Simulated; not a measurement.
# Lattice parameter a of PtS (P4₂/mmc, No. 131) at several levels of theory

No measured value is used here.

```json
[
 {"level (code)": "LDA", "value (Å)": "3.446"},
 {"level (code)": "PBE", "value (Å)": "3.531"},
 {"level (code)": "PBE-D3(BJ)", "value (Å)": "3.473"},
 {"level (code)": "PBE-D4", "value (Å)": "3.475"},
 {"level (code)": "r²SCAN", "value (Å)": "3.495"},
 {"level (code)": "r²SCAN-D4", "value (Å)": "3.479"},
 {"level (code)": "HSE06", "value (Å)": "3.508"}
]
```

Density-functional levels without +SOC have no spin–orbit coupling. K meshes differ between the levels. The program's density-functional and Hartree–Fock values are scalar-relativistic unless marked +SOC, with PAW data made under PBE.

The program is a quantum-chemistry and plane-wave code.
